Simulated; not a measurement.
Input file:

```yaml
crystal:
  periodic: [false, false, false]
  atoms:
    - {symbol: Al, position_ang: [0.000000, 0.058298, 0.010599]}
    - {symbol: H, position_ang: [0.000000, 0.227340, -1.540599]}
    - {symbol: H, position_ang: [0.000000, 0.192958, 1.246283]}
    - {symbol: H, position_ang: [0.000000, -1.980874, 0.010599]}
basis:
  gaussian: {orbitals: cc-pVDZ, point_charges: [{charge: -1.00, position_ang: [4.330, 0.191, 0.228]}]}
total_charge: 1
magnetization: {spin_polarized: false, initial_magnetization: 1}
hamiltonian: {xc: pbe}
correlation: {method: fic_mrcisd_q, electrons: all, active_space: {window: {electrons: 3, orbitals: 3}}}
```

```sh
$ dft run in.yaml --threads 1 --pin off --events-out ev --progress --plain --max-ram 2393MiB
```

What does the program do with this input?

Refused. The input was made wrong on purpose (active space on a functional), so the run isn't a sound calculation of what was asked.
```
Error: invalid value for `correlation.active_space`: it starts from restricted Hartree–Fock orbitals; set hamiltonian.xc: hf without magnetization.spin_polarized
```

The run behind this (4 atoms in its input) lasted 0.03 s of wall time on one thread of Arm Neoverse V1. The host was shared with other jobs. The program was a development build.
